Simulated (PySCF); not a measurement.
**C3H3 (propargyl radical) at UBHLYP/def2-SVPD**

Aim: the energy change on altering one bond length of C3H3 (propargyl radical) at UBHLYP/def2-SVPD, from 2 runs. 

The results are computed with PySCF 2.14.0.

5 further runs of the same task are left out: 5 set aside as unsound or not needed.

### Step 1. The system as given

C3H3: 6 atoms, total charge 0, spin state doublet. As SMILES, `[CH]=C=C`. The coordinates come from a GFN2-xTB relaxation.

Bond lengths: C1–C2 1.219 Å, C2–C3 1.352 Å, C1–H4 1.049 Å, C3–H5 1.075 Å, C3–H6 1.075 Å. Angles: C1–C2–C3 180.0°, C2–C1–H4 179.8°, C2–C3–H5 120.7°, C2–C3–H6 120.7°, H5–C3–H6 118.7°.

### Step 2. A single-point energy at UBHLYP/def2-SVPD

The input, run.py:

```python
from pyscf import gto, dft

system = gto.M(
    atom='''
C     -2.442773    -0.697970    -1.243213
C     -0.453459    -0.128842    -0.230112
C      1.752721     0.503952     0.892121
H     -4.151804    -1.194023    -2.114698
H      3.498582     0.438190    -0.143978
H      1.796733     1.078675     2.839880
''',
    unit='bohr',
    verbose=3,
    basis='def2-svpd',
    max_memory=1860,
    spin=1,
)

myscf = dft.UKS(system, xc='bhandhlyp')
myscf.grids.level = 5
myscf.conv_tol = 1e-10
myscf.kernel()
if not myscf.converged:
    myscf = myscf.newton().run(myscf.mo_coeff, myscf.mo_occ)

etot = myscf.e_tot
print('E(%s) = %.9f' % ('BHLYP', etot))
```

Run with:

```
OMP_NUM_THREADS=1 python run.py
```

The log of the run:

```text
WARN: HOMO -0.189368421685421 >= LUMO -0.189368421685423

converged SCF energy = -115.84577068363  <S^2> = 0.79508648  2S+1 = 2.0445894
E(BHLYP) = -115.845770684
```

It took 24 s on 1 thread of Arm Neoverse V1, shared host; peak memory 0.42 GiB.

### Step 3. The distorted shape, same level

The input, input.py:

```python
from pyscf import gto, dft

molecule = gto.Mole()
molecule.atom = '''
C   -1.754583  -0.351950  -0.383747
C   -0.701883  -0.050780   0.152363
C    0.465577   0.284080   0.746223
H   -2.658963  -0.614450  -0.844917
H    1.851370   0.231880  -0.076190
H    0.488867   0.588210   1.776933
'''
molecule.verbose = 3
molecule.max_memory = 1860
molecule.spin = 1
molecule.basis = 'def2-svpd'
molecule.build()

mf = dft.UKS(molecule, xc='bhandhlyp')
mf.conv_tol = 1e-10
mf.grids.level = 5
mf.kernel()
if not mf.converged:
    mf = mf.newton().run(mf.mo_coeff, mf.mo_occ)

e_tot = mf.e_tot
print('E(%s) = %.9f' % ('BHLYP', e_tot))
```

Run with:

```
OMP_NUM_THREADS=1 python input.py
```

The log of the run:

```text
WARN: HOMO -0.17701033229695 >= LUMO -0.177010332296948

converged SCF energy = -115.765569667984  <S^2> = 0.81739008  2S+1 = 2.0662914
E(BHLYP) = -115.765569668
```

It took 28 s on 1 thread of Arm Neoverse V1, shared host; peak memory 0.42 GiB.

### Step 4. What came out

Level: UBHLYP/def2-SVPD.

| quantity | value |
| --- | --- |
| first shape: total energy | -115.84577 Eh |
| first shape: dipole moment | 0.13 D |
| first shape: HOMO energy (highest over α and β) | -7.43 eV |
| first shape: LUMO energy (lowest over α and β) | -1.28 eV |
| first shape: ⟨S²⟩ | 0.795 |
| distorted shape: total energy | -115.76557 Eh |
| distorted shape: dipole moment | 0.22 D |
| distorted shape: HOMO energy (highest over α and β) | -7.57 eV |
| distorted shape: LUMO energy (lowest over α and β) | -1.29 eV |
| distorted shape: ⟨S²⟩ | 0.817 |
| energy change with the C3–H5 bond stretched from 1.075 to 1.612 Å | 2.182 eV |

In words: With the C3–H5 bond stretched from 1.075 to 1.612 Å the energy rises by 2.18 eV (50 kcal/mol). The first shape isn't relaxed at this level, so the change isn't measured from a minimum. Mulliken charges (first shape) run from -0.69 on C1 to +1.13 on C2; in a basis this large or diffuse they mean little.
